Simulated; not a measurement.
Bonds to the group Y in Y-Ge(OH)3. All species are isolated molecules in the gas phase. Each species was relaxed from one start; no search for lower structures was made at this level. Strings in code marks are SMILES. Quantity: electronic energy of homolysis of the metal–ligand bond (relaxed doublet parts, no counterpoise, zero-point or spin–orbit term). Level 1: PBE-D3(BJ)/def2-TZVP // B3LYP-D3(BJ)/def2-SVP. Level 2: B3LYP-D3(BJ)/def2-TZVP // B3LYP-D3(BJ)/def2-SVP. B3LYP has the VWN-RPA correlation part, as in Gaussian.

```
case                                                       level 1 (kcal/mol)  level 2 (kcal/mol)
---------------------------------------------------------  ------------------  ------------------
tert-butyl: `C[C](C)(C)[Ge]([OH])([OH])[OH]`                             69.7                70.8
isopropyl: `C[CH](C)[Ge]([OH])([OH])[OH]`                                72.8                73.5
n-butyl: `CCC[CH2][Ge]([OH])([OH])[OH]`                                  77.6                77.8
2,2,2-trifluoroethyl: `[OH][Ge]([OH])([OH])[CH2]C(F)(F)F`                79.6                79.7
methyl: `[CH3][Ge]([OH])([OH])[OH]`                                      82.1            withheld
vinyl: `C=[CH][Ge]([OH])([OH])[OH]`                                      86.3                87.4
```

Task: Fit level 2 = a + b·x to the 5 complete rows by least squares, with x = level 1 in kcal/mol. Give a, b and the rms residual, and predict the withheld value.

Result: Means of the 5 rows: x̄ = 77.2, ȳ = 77.84 kcal/mol. Σ(x − x̄)² = 164.34 and Σ(x − x̄)(y − ȳ) = 163.34, so b = 0.994 and a = ȳ − b·x̄ = 1.10 kcal/mol. The rms residual is 0.43 kcal/mol. At x = 82.1 the line gives 82.7 kcal/mol. The run for methyl: `[CH3][Ge]([OH])([OH])[OH]` gave 81.5 kcal/mol, so the line is off by 1.2 kcal/mol, more than twice the rms residual.

Codes: unnamed code.
